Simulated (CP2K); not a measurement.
# C2H3N (SMILES C#CN) at 4 levels

Wanted: a comparison of 4 runs (HF/STO-3G, HF/3-21G, HF/def2-SVP, HF/aug-cc-pVDZ) of C2H3N. 

Program for the calculation: CP2K 2026.2.

## Step 1: The molecule

The species is C2H3N (6 atoms), meant as a singlet with charge 0. As SMILES, `C#CN`. The coordinates come from a PBE0-D4/def2-TZVP relaxation.

Bond lengths: C1–C2 1.202 Å, C2–N3 1.344 Å, C1–H4 1.063 Å, N3–H5 1.009 Å, N3–H6 1.009 Å. Angles: C1–C2–N3 177.2°, C2–C1–H4 179.7°, C2–N3–H5 115.0°, C2–N3–H6 115.0°, H5–N3–H6 112.2°.

## Step 2: Energy and gradient at HF/STO-3G (run 1)

molecule.xyz

```xyz
6

C     -1.168700    -0.477700    -0.707000
C     -0.183100    -0.153000    -0.100700
N      0.923600     0.147300     0.599600
H     -2.040400    -0.760400    -1.244800
H      1.728200     0.390500     0.041600
H      0.782500     0.789200     1.365100
```

gas.inp

```
&GLOBAL
 PROJECT gas
 RUN_TYPE ENERGY_FORCE
 PRINT_LEVEL MEDIUM
&END GLOBAL

&FORCE_EVAL
 METHOD Quickstep
 &DFT
  BASIS_SET_FILE_NAME ./sto_3g.basis
  POTENTIAL_FILE_NAME POTENTIAL
  CHARGE 0
  MULTIPLICITY 1
  &QS
   METHOD GAPW
   EPS_DEFAULT 1.0E-10
  &END QS
  &MGRID
   CUTOFF 280
   REL_CUTOFF 50
   NGRIDS 4
  &END MGRID
  &POISSON
   PERIODIC NONE
   POISSON_SOLVER MULTIPOLE
  &END POISSON
  &SCF
   SCF_GUESS ATOMIC
   EPS_SCF 1.0E-07
   MAX_SCF 80
   ADDED_MOS 10
   &DIAGONALIZATION
    ALGORITHM STANDARD
   &END DIAGONALIZATION
   &MIXING
    METHOD DIRECT_P_MIXING
    ALPHA 0.4
   &END MIXING
  &END SCF
  &XC
   &XC_FUNCTIONAL NONE
   &END XC_FUNCTIONAL
   &HF
    FRACTION 1
    &SCREENING
     EPS_SCHWARZ 1.0E-10
     SCREEN_ON_INITIAL_P F
    &END SCREENING
    &INTERACTION_POTENTIAL
     POTENTIAL_TYPE COULOMB
    &END INTERACTION_POTENTIAL
    &MEMORY
     MAX_MEMORY 1050
    &END MEMORY
   &END HF
  &END XC
  &PRINT
   &MOMENTS
    PERIODIC F
    REFERENCE COM
    MAX_MOMENT 1
   &END MOMENTS
   &MO ON
    ENERGIES T
    OCCUPATION_NUMBERS T
    NDIGITS 6
    &EACH
     QS_SCF 0
    &END EACH
    ADD_LAST NUMERIC
   &END MO
   &LOWDIN ON
   &END LOWDIN
   &HIRSHFELD OFF
   &END HIRSHFELD
  &END PRINT
 &END DFT
 &SUBSYS
  &CELL
   ABC [angstrom] 10.8 8.5 9.6
   PERIODIC NONE
  &END CELL
  &TOPOLOGY
   COORD_FILE_NAME molecule.xyz
   COORD_FILE_FORMAT XYZ
   &CENTER_COORDINATES
   &END CENTER_COORDINATES
  &END TOPOLOGY
  &KIND C
   BASIS_SET STO-3G
   POTENTIAL ALL
   LEBEDEV_GRID 194
   RADIAL_GRID 100
  &END KIND
  &KIND N
   BASIS_SET STO-3G
   POTENTIAL ALL
   LEBEDEV_GRID 194
   RADIAL_GRID 100
  &END KIND
  &KIND H
   BASIS_SET STO-3G
   POTENTIAL ALL
   LEBEDEV_GRID 194
   RADIAL_GRID 100
  &END KIND
 &END SUBSYS
 &PRINT
  &FORCES ON
  &END FORCES
 &END PRINT
&END FORCE_EVAL
```

Started as:

```
$ OMP_NUM_THREADS=1 cp2k.psmp -i gas.inp > gas.out 2>&1
```

Log:

```text
CP2K| version string:                                       CP2K version 2026.2
[...]
 GLOBAL| Method name                                                        CP2K
[...]
 GLOBAL| Run type                                                   ENERGY_FORCE
[...]
 DFT| Spin restricted Kohn-Sham (RKS) calculation                            RKS
 DFT| Multiplicity                                                             1
[...]
 DFT| Charge                                                                   0
[...]
 QS| Method:                                                                GAPW
[...]
 QS| Density cutoff [a.u.]:                                                140.0
[...]
 QS| Relative density cutoff [a.u.]:                                        25.0
[...]
                             - Atoms:                                          6
[...]
                             - Spherical basis functions:                     18
[...]
 Number of electrons:                                                         22
[...]
     1 P_Mix/Diag. 0.40E+00    0.4     1.30488798      -130.2932136421 -1.30E+02
[...]
    23 DIIS/Diag.  0.15E-06    0.2     0.00000009      -130.1712357402 -2.84E-14
  *** SCF run converged in    23 steps ***
[...]
  Overlap energy of the core charge distribution:               0.00006829883779
  Self energy of the core charge distribution:               -110.25649185789518
  Core Hamiltonian energy:                                    -18.95623649087802
  Hartree energy:                                              43.13077176306714
  Exchange-correlation energy:                                  0.00000000000000
  Hartree-Fock Exchange energy:                               -18.10237552415205
[...]
 ENERGY| Total FORCE_EVAL ( QS ) energy [hartree]           -130.171235740227871
[...]
```

It took 6.6 s on 1 thread of Arm Neoverse V1, shared host; peak memory 0.5 GiB.

## Step 3: Energy and forces at HF/3-21G (run 2)

molecule.xyz is that of step 2.

run.inp

```
&GLOBAL
 PROJECT_NAME run
 RUN_TYPE ENERGY_FORCE
 PRINT_LEVEL MEDIUM
&END GLOBAL

&FORCE_EVAL
 METHOD QS
 &DFT
  BASIS_SET_FILE_NAME ./3_21g.basis
  POTENTIAL_FILE_NAME POTENTIAL
  &QS
   METHOD GAPW
   EPS_DEFAULT 1.0E-10
  &END QS
  &MGRID
   CUTOFF 280
   REL_CUTOFF 50
   NGRIDS 4
  &END MGRID
  &POISSON
   PERIODIC NONE
   POISSON_SOLVER MULTIPOLE
  &END POISSON
  # SCF settings
  &SCF
   SCF_GUESS ATOMIC
   EPS_SCF 1.0E-07
   MAX_SCF 80
   ADDED_MOS 3
   &DIAGONALIZATION
    ALGORITHM STANDARD
   &END DIAGONALIZATION
   &MIXING
    METHOD DIRECT_P_MIXING
    ALPHA 0.4
   &END MIXING
  &END SCF
  # functional
  &XC
   &XC_FUNCTIONAL NONE
   &END XC_FUNCTIONAL
   &HF
    FRACTION 1
    &SCREENING
     EPS_SCHWARZ 1.0E-10
    &END SCREENING
    &MEMORY
     MAX_MEMORY 1050
    &END MEMORY
   &END HF
  &END XC
  # extra output
  &PRINT
   &MOMENTS
    PERIODIC F
    REFERENCE COM
    MAX_MOMENT 1
   &END MOMENTS
   &MO ON
    ENERGIES T
    OCCUPATION_NUMBERS T
    NDIGITS 6
    &EACH
     QS_SCF 0
    &END EACH
    ADD_LAST NUMERIC
   &END MO
   &LOWDIN ON
   &END LOWDIN
   &HIRSHFELD OFF
   &END HIRSHFELD
  &END PRINT
 &END DFT
 # atoms, cell and kinds
 &SUBSYS
  &CELL
   ABC 10.8 8.5 9.6
   PERIODIC NONE
  &END CELL
  &TOPOLOGY
   COORD_FILE_NAME molecule.xyz
   COORD_FILE_FORMAT XYZ
   &CENTER_COORDINATES
   &END CENTER_COORDINATES
  &END TOPOLOGY
  &KIND C
   BASIS_SET 3-21G
   POTENTIAL ALL
   LEBEDEV_GRID 194
   RADIAL_GRID 100
  &END KIND
  &KIND N
   BASIS_SET 3-21G
   POTENTIAL ALL
   LEBEDEV_GRID 194
   RADIAL_GRID 100
  &END KIND
  &KIND H
   BASIS_SET 3-21G
   POTENTIAL ALL
   LEBEDEV_GRID 194
   RADIAL_GRID 100
  &END KIND
 &END SUBSYS
 # extra output
 &PRINT
  &FORCES ON
  &END FORCES
 &END PRINT
&END FORCE_EVAL
```

Started as:

```
$ OMP_NUM_THREADS=1 cp2k.psmp -i run.inp > run.out 2>&1
```

Log:

```text
CP2K| version string:                                       CP2K version 2026.2
[...]
 GLOBAL| Method name                                                        CP2K
[...]
 GLOBAL| Run type                                                   ENERGY_FORCE
[...]
 DFT| Spin restricted Kohn-Sham (RKS) calculation                            RKS
 DFT| Multiplicity                                                             1
[...]
 DFT| Charge                                                                   0
[...]
 QS| Method:                                                                GAPW
[...]
 QS| Density cutoff [a.u.]:                                                140.0
[...]
 QS| Relative density cutoff [a.u.]:                                        25.0
[...]
                             - Atoms:                                          6
[...]
                             - Spherical basis functions:                     33
[...]
 Number of electrons:                                                         22
[...]
     1 P_Mix/Diag. 0.40E+00    0.4     0.59933563      -132.1182711808 -1.32E+02
[...]
    23 DIIS/Diag.  0.66E-07    0.2     0.00000007      -131.1216428234 -2.84E-14
  *** SCF run converged in    23 steps ***
[...]
  Overlap energy of the core charge distribution:               0.00006829883779
  Self energy of the core charge distribution:               -110.25649185789518
  Core Hamiltonian energy:                                    -20.09243427136582
  Hartree energy:                                              41.63935574307990
  Exchange-correlation energy:                                  0.00000000000000
  Hartree-Fock Exchange energy:                               -17.92704077880360
[...]
 ENERGY| Total FORCE_EVAL ( QS ) energy [hartree]           -131.121642823395746
[...]
```

Wall time 6.6 s (1 thread of Arm Neoverse V1, shared host); peak memory 0.5 GiB.

Run 3 isn't shown in full; the table further down has it.

## Step 4: Energy and forces at HF/aug-cc-pVDZ (run 4)

calc.inp

```
&GLOBAL
  PROJECT calc
  RUN_TYPE ENERGY_FORCE
  PRINT_LEVEL MEDIUM
&END GLOBAL

&FORCE_EVAL
  METHOD Quickstep
  &DFT
    BASIS_SET_FILE_NAME ./aug_cc_pvdz.basis
    POTENTIAL_FILE_NAME POTENTIAL
    CHARGE 0
    MULTIPLICITY 1
    &QS
      METHOD GAPW
      EPS_DEFAULT 1.0E-10
    &END QS
    &MGRID
      CUTOFF 280
      REL_CUTOFF 50
      NGRIDS 4
    &END MGRID
    # no periodic images
    &POISSON
      PERIODIC NONE
      POISSON_SOLVER MULTIPOLE
    &END POISSON
    # SCF settings
    &SCF
      SCF_GUESS ATOMIC
      EPS_SCF 1.0E-07
      MAX_SCF 150
      ADDED_MOS 10
      &DIAGONALIZATION
        ALGORITHM STANDARD
      &END DIAGONALIZATION
      &MIXING
        METHOD DIRECT_P_MIXING
        ALPHA 0.4
      &END MIXING
    &END SCF
    # exchange and correlation
    &XC
      &XC_FUNCTIONAL NONE
      &END XC_FUNCTIONAL
      # exact exchange
      &HF
        FRACTION 1
        &SCREENING
          EPS_SCHWARZ 1.0E-10
          SCREEN_ON_INITIAL_P F
        &END SCREENING
        &INTERACTION_POTENTIAL
          POTENTIAL_TYPE COULOMB
        &END INTERACTION_POTENTIAL
        &MEMORY
          MAX_MEMORY 1050
        &END MEMORY
      &END HF
    &END XC
    # extra output
    &PRINT
      &MOMENTS
        PERIODIC F
        REFERENCE COM
        MAX_MOMENT 1
      &END MOMENTS
      &MO ON
        ENERGIES T
        OCCUPATION_NUMBERS T
        NDIGITS 6
        &EACH
          QS_SCF 0
        &END EACH
        ADD_LAST NUMERIC
      &END MO
      &LOWDIN ON
      &END LOWDIN
      &HIRSHFELD OFF
      &END HIRSHFELD
    &END PRINT
  &END DFT
  # atoms, cell and kinds
  &SUBSYS
    # vacuum box
    &CELL
      ABC [angstrom] 12.4 10.1 11.2
      PERIODIC NONE
    &END CELL
    &COORD
      C     -1.168700    -0.477700    -0.707000
      C     -0.183100    -0.153000    -0.100700
      N      0.923600     0.147300     0.599600
      H     -2.040400    -0.760400    -1.244800
      H      1.728200     0.390500     0.041600
      H      0.782500     0.789200     1.365100
    &END COORD
    &TOPOLOGY
      &CENTER_COORDINATES
      &END CENTER_COORDINATES
    &END TOPOLOGY
    &KIND C
      BASIS_SET aug-cc-pVDZ
      POTENTIAL ALL
      LEBEDEV_GRID 194
      RADIAL_GRID 100
    &END KIND
    &KIND N
      BASIS_SET aug-cc-pVDZ
      POTENTIAL ALL
      LEBEDEV_GRID 194
      RADIAL_GRID 100
    &END KIND
    &KIND H
      BASIS_SET aug-cc-pVDZ
      POTENTIAL ALL
      LEBEDEV_GRID 194
      RADIAL_GRID 100
    &END KIND
  &END SUBSYS
  &PRINT
    &FORCES ON
    &END FORCES
  &END PRINT
&END FORCE_EVAL
```

Started as:

```
$ OMP_NUM_THREADS=1 cp2k.psmp calc.inp > calc.out
```

Log:

```text
CP2K| version string:                                       CP2K version 2026.2
[...]
 GLOBAL| Method name                                                        CP2K
[...]
 GLOBAL| Run type                                                   ENERGY_FORCE
[...]
 DFT| Spin restricted Kohn-Sham (RKS) calculation                            RKS
 DFT| Multiplicity                                                             1
[...]
 DFT| Charge                                                                   0
[...]
 QS| Method:                                                                GAPW
[...]
 QS| Density cutoff [a.u.]:                                                140.0
[...]
 QS| Relative density cutoff [a.u.]:                                        25.0
[...]
                             - Atoms:                                          6
[...]
                             - Spherical basis functions:                     96
[...]
 Number of electrons:                                                         22
[...]
     1 P_Mix/Diag. 0.40E+00    4.4     1.85741413      -132.8149681972 -1.33E+02
[...]
    24 DIIS/Diag.  0.61E-07    0.5     0.00000005      -131.8707125453 -8.53E-14
  *** SCF run converged in    24 steps ***
[...]
  Overlap energy of the core charge distribution:               0.00006829883779
  Self energy of the core charge distribution:               -110.25649185789518
  Core Hamiltonian energy:                                    -20.77738724304020
  Hartree energy:                                              42.14042537995626
  Exchange-correlation energy:                                  0.00000000000000
  Hartree-Fock Exchange energy:                               -17.99459505520531
[...]
 ENERGY| Total FORCE_EVAL ( QS ) energy [hartree]           -131.870712545344304
[...]
```

It took 40 s on 1 thread of Arm Neoverse V1, shared host; peak memory 0.72 GiB.

## Step 5: Overview of the runs

```
run           level  added orbitals  iteration cap  energy (Eh)  dipole moment (D)  HOMO energy (eV)  LUMO energy (eV)  wall time
  1       HF/STO-3G              10             80  -130.171236               1.52             -7.33             10.82      6.6 s
  2        HF/3-21G               3             80  -131.121643               1.94             -9.11              6.33      6.6 s
  3     HF/def2-SVP               5            100  -131.753193               1.84             -9.32              4.65      9.3 s
  4  HF/aug-cc-pVDZ              10            150  -131.870713               1.73             -9.39              0.83       40 s
```

## Step 6: Summary of results

```
                       quantity          value
            run 4: total energy  -131.87071 Eh
           run 4: dipole moment         1.73 D
             run 4: HOMO energy       -9.39 eV
             run 4: LUMO energy        0.83 eV
           run 4: HOMO–LUMO gap       10.22 eV
run 4: largest force on an atom     1.335 eV/Å
```

The dipole moment (its size) runs from 1.52 D (HF/STO-3G) to 1.94 D (HF/3-21G). The HOMO–LUMO gap runs from 10.22 eV (HF/aug-cc-pVDZ) to 18.15 eV (HF/STO-3G). In run 1 the basis is minimal, so the values are rough. All runs together took 63 s, the longest 40 s.
